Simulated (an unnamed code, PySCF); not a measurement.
Species: chloroform, CHCl3, charge 0, multiplicity 1. SMILES: ClC(Cl)Cl
Geometry: optimised at B3LYP-D3(BJ)/def2-TZVP (unnamed code).

PBE beside other levels, property by property. Valence correlation only, unless marked. UHF or UKS for open shells. No spin-orbit coupling. No relativistic terms. CBS marks a two-point X^-3 extrapolation of the correlation energy; Hartree-Fock from the larger set. The bracket is a focal-point correction in the basis named. Rows marked 298 K are enthalpies with B3LYP-D3(BJ) harmonic zero-point and thermal terms from PySCF. Enthalpies of formation rest on the atoms' values in the G2/97 table (older ones for B and Si), with no core term in the frozen-core levels. Anions need diffuse functions, of which def2-TZVPD holds fewer than the aug- sets. The coupled-cluster column (unnamed code) is a level with limits of its own: (a) RI-MP2/CBS(aug-cc-pV(T+d)Z,aug-cc-pV(Q+d)Z)+[CCSD(T)-MP2]/aug-cc-pV(T+d)Z; (b) RI-MP2/CBS(cc-pV(T+d)Z,cc-pV(Q+d)Z)+[CCSD(T)-MP2]/cc-pV(T+d)Z; (c) CCSD(T)/CBS(cc-pV(T+d)Z,cc-pV(Q+d)Z).

```json
[
 {"property": "C-Cl bond dissociation enthalpy, 298 K, to Cl[CH]Cl + Cl atom (kcal/mol)", "PBE/def2-TZVPD (unnamed code)": "73.9", "SVWN5/def2-TZVPD (unnamed code)": "90.4", "B3LYP-D3(BJ)/def2-TZVPD (unnamed code + dftd3)": "69.6", "M06-2X/def2-TZVPD (PySCF)": "74.6", "coupled cluster": "75.5 (a)", "measured": "-"},
 {"property": "enthalpy of formation at 298 K by atomisation (kcal/mol)", "PBE/def2-TZVPD (unnamed code)": "-40.7", "SVWN5/def2-TZVPD (unnamed code)": "-100.4", "B3LYP-D3(BJ)/def2-TZVPD (unnamed code + dftd3)": "-20.4", "M06-2X/def2-TZVPD (PySCF)": "-26.5", "coupled cluster": "-25.7 (c)", "measured": "-24.7"},
 {"property": "deprotonation enthalpy (C-H bond), 298 K, to Cl[C-](Cl)Cl + H+ (kcal/mol)", "PBE/def2-TZVPD (unnamed code)": "354.3", "SVWN5/def2-TZVPD (unnamed code)": "352.7", "B3LYP-D3(BJ)/def2-TZVPD (unnamed code + dftd3)": "358.0", "M06-2X/def2-TZVPD (PySCF)": "358.7", "coupled cluster": "359.6 (a)", "measured": "-"},
 {"property": "C-H bond dissociation enthalpy, 298 K, to Cl[C](Cl)Cl + H atom (kcal/mol)", "PBE/def2-TZVPD (unnamed code)": "86.4", "SVWN5/def2-TZVPD (unnamed code)": "96.1", "B3LYP-D3(BJ)/def2-TZVPD (unnamed code + dftd3)": "90.0", "M06-2X/def2-TZVPD (PySCF)": "92.2", "coupled cluster": "94.4 (b)", "measured": "-"}
]
```

Measured values: Active Thermochemical Tables 1.112 (ions: stationary electron), as tabulated in the package chemicals; they hold spin-orbit effects, which all levels lack, and core correlation, which the frozen-core levels lack.

As the rows show:
- C-Cl bond dissociation enthalpy, 298 K, to Cl[CH]Cl + Cl atom: PBE lies 1.6 kcal/mol below coupled cluster.
- enthalpy of formation at 298 K by atomisation: PBE lies 16.0 kcal/mol below the measured value.
- deprotonation enthalpy (C-H bond), 298 K, to Cl[C-](Cl)Cl + H+: PBE lies 5.3 kcal/mol below coupled cluster.
- C-H bond dissociation enthalpy, 298 K, to Cl[C](Cl)Cl + H atom: PBE lies 8.0 kcal/mol below coupled cluster.
